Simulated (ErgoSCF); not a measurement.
**CH3BN− (SMILES [BH3-]C#N): levels of theory compared**

Aim: a comparison of 6 runs (HF/STO-3G, HF/3-21G, HF/def2-SVP, HF/def2-SVPD, B3LYP/6-31G*, PBE0/def2-SVP) of CH3BN−. 

The calculation is run with ErgoSCF 3.8.

## Step 1: The molecule

CH3BN− has 6 atoms, charge -1, and is taken as a singlet. As SMILES, `[BH3-]C#N`. Geometry: relaxed at GFN2-xTB.

Bond lengths: B1–C2 1.555 Å, C2–N3 1.159 Å, B1–H4 1.224 Å, B1–H5 1.224 Å, B1–H6 1.225 Å. Angles: B1–C2–N3 180.0°, C2–B1–H4 108.7°, C2–B1–H5 108.7°, C2–B1–H6 108.6°, H4–B1–H5 110.3°, H4–B1–H6 110.3°, H5–B1–H6 110.3°.

## Step 2: The energy at HF/STO-3G (run 1)

job.ego reads:

```
set_nthreads("env")
spin_polarization = 0
scf.output_mulliken_pop = 1
tmpdir = "."
scf.max_number_of_iterations = 120
basis = "STO-3G"
charge = -1
scf.use_diagonalization = 1
molecule_inline
B   -0.51820070   0.68340056  -0.46309628
C    1.04348787  -1.37889536   0.93176726
N    2.20744578  -2.91444901   1.97187252
H   -2.54092575  -0.23137807  -1.11129124
H    0.67448105   1.38781487  -2.31563260
H   -0.86626935   2.45348812   0.98636145
EOF
run "HF"
```

The basis set STO-3G is read from a file made from the Basis Set Exchange's data (not shown).

The run is started by

```console
$ ergo < job.ego
```

Output:

```text
[...]
INSC SCF_general constructor, number of basis functions: 18
[...]
INSC Energy   1 =        -91.37038830944
[...]
INDE E_LUMO =          0.62912936392
[...]
INSC Energy  16 =       -117.17179503488  ( diff     -0.000000000000227 )
[...]
RESC CONVERGED after  16 iterations.
RESC FINAL ENERGY:       -117.17179503488
[...]
INSC SCF: dipole_moment_x [atomic units] =      -0.38572634
INSC SCF: dipole_moment_y [atomic units] =       0.50867124
INSC SCF: dipole_moment_z [atomic units] =      -0.34474864
[...]
```

Wall time 1.3 s (1 thread of Arm Neoverse V1, shared host); peak memory 0.26 GiB.

## Step 3: The energy at HF/3-21G (run 2)

geom.xyz reads:

```xyz
6

B     -0.274220     0.361640    -0.245060
C      0.552190    -0.729680     0.493070
N      1.168130    -1.542260     1.043470
H     -1.344600    -0.122440    -0.588070
H      0.356920     0.734400    -1.225380
H     -0.458410     1.298330     0.521960
```

ergo.in reads:

```
# CH3BN, HF
set_nthreads(1)
molecule "geom.xyz"
scf.max_number_of_iterations = 120
tmpdir = "."
scf.use_diagonalization = 1
charge = -1
basis = "3-21G"
scf.output_mulliken_pop = 1
run "HF"
```

The basis set 3-21G is read from a file made from the Basis Set Exchange's data (not shown).

The run is started by

```console
$ ergo ergo.in
```

Output:

```text
[...]
INSC SCF_general constructor, number of basis functions: 33
[...]
INSC Energy   1 =        -67.42742936600
[...]
INDE E_LUMO =          0.43238595107
[...]
INSC Energy  16 =       -118.09728366838  ( diff     -0.000000000001961 )
[...]
RESC CONVERGED after  16 iterations.
RESC FINAL ENERGY:       -118.09728366838
[...]
INSC SCF: dipole_moment_x [atomic units] =      -0.48780107
INSC SCF: dipole_moment_y [atomic units] =       0.64326544
INSC SCF: dipole_moment_z [atomic units] =      -0.43600602
[...]
```

It took 1.5 s on 1 thread of Arm Neoverse V1, shared host; peak memory 0.26 GiB.

Runs 3 to 5 aren't shown in full; the table further down has their settings and results.

## Step 4: The energy at PBE0/def2-SVP (run 6)

Changes to geom.xyz since step 3:

```diff
@@ -1,3 +1,3 @@
 6
-
+CH3BN
 B     -0.274220     0.361640    -0.245060
```

ergo.in reads:

```
# CH3BN, PBE0
set_nthreads("env")
molecule "geom.xyz"
scf.use_diagonalization = 1
basis = "def2-SVP"
scf.output_mulliken_pop = 1
scf.max_number_of_iterations = 120
XC.radint = 1e-11
XC.angint = 41
tmpdir = "."
charge = -1
XC.sparse_mode = 0
run "PBE0"
```

The basis set def2-SVP is read from a file made from the Basis Set Exchange's data (not shown).

The run is started by

```console
$ ergo ergo.in
```

Output:

```text
[...]
INDF Weighted mixed functional:
[...]
INSC Energy   1 =        -42.53071638653
[...]
INDE E_LUMO =          0.26392366316
[...]
INSC Energy  21 =       -119.30732474965  ( diff     -0.000000000005429 )
[...]
RESC CONVERGED after  21 iterations.
RESC FINAL ENERGY:       -119.30732474965
[...]
INSC SCF: dipole_moment_x [atomic units] =      -0.51806704
INSC SCF: dipole_moment_y [atomic units] =       0.68346796
INSC SCF: dipole_moment_z [atomic units] =      -0.46298827
[...]
```

Wall time 16 s (1 thread of Arm Neoverse V1, shared host); peak memory 0.26 GiB.

## Step 5: Overview of the runs

| run | level | integration grid | radint | angular grid order | energy (Eh) | wall time |
| --- | --- | --- | --- | --- | --- | --- |
| 1 | HF/STO-3G | – | – | – | -117.171795 | 1.3 s |
| 2 | HF/3-21G | – | – | – | -118.097284 | 1.5 s |
| 3 | HF/def2-SVP | – | – | – | -118.677598 | 9.9 s |
| 4 | HF/def2-SVPD | – | – | – | -118.686302 | 32 s |
| 5 | B3LYP/6-31G* (spherical functions) | Turbo | 1e-11 | 41 | -119.551468 | 11 s |
| 6 | PBE0/def2-SVP | Turbo | 1e-11 | 41 | -119.307325 | 16 s |

## Step 6: Outcome

```
           quantity          value
run 6: total energy  -119.30732 Eh
```

Totals of different functionals can't be ranked against each other. In run 1 the basis is minimal, so dipoles, gaps and forces are rough. All runs together took 72 s, the longest 32 s.
